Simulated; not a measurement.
Geometry (Å), basis cc-pVQZ:
```xyz
5

C      0.05101    -0.58379    -0.01181
C      0.04461     0.71726     0.01788
H     -0.87346    -1.16382    -0.05414
H      0.97198    -1.16021     0.00383
H     -0.67221     1.52319     0.01391
```

Output of a run of the program:

```
Functional definition: PBE
integrals: 0.33 GiB planned
1156 factors; integrals over basis functions are off by at most 9.4e-4 eV
mean field: 0.87 GiB planned
mean field evaluation 1: about -2110.9397 eV, gradient 3.8e1 eV
mean field evaluation 2: about -2110.9371 eV, gradient 3.8e1 eV
mean field evaluation 4: about -2117.3794 eV, gradient 7.8e0 eV
mean field evaluation 8: about -2117.7097 eV, gradient 4.6e-1 eV
mean field evaluation 16: about -2117.7110 eV, gradient 2.5e-4 eV
mean field -2117.71104297 eV, -77.8244453930 hartree, gradient 4.9e-6 eV, S^2 0.758092; 0 other end points of the search recorded, 0 dependent functions left out
2 core orbitals not correlated
reference -2106.18814208 eV, -77.4009865957 hartree; 6, 5 occupied and 192, 193 virtual orbitals, 1156 factors
Total energy: -2121.42055711 eV, -77.9607675232 hartree
```

Q: Write an input that produces this run.

A: One answer among several that fit: 
Input:
```yaml
crystal:
  periodic: [false, false, false]
  atoms:
    - {symbol: C, position_ang: [0.05100638, -0.58378700, -0.01181402]}
    - {symbol: C, position_ang: [0.04460873, 0.71726049, 0.01788006]}
    - {symbol: H, position_ang: [-0.87346485, -1.16381706, -0.05413951]}
    - {symbol: H, position_ang: [0.97198321, -1.16021184, 0.00382948]}
    - {symbol: H, position_ang: [-0.67220906, 1.52318793, 0.01391380]}
basis:
  gaussian:
    orbitals: cc-pVQZ
hamiltonian:
  xc: pbe
magnetization: {spin_polarized: true, initial_magnetization: 1}
correlation: {method: rpa, electrons: outside_noble_gas}
```
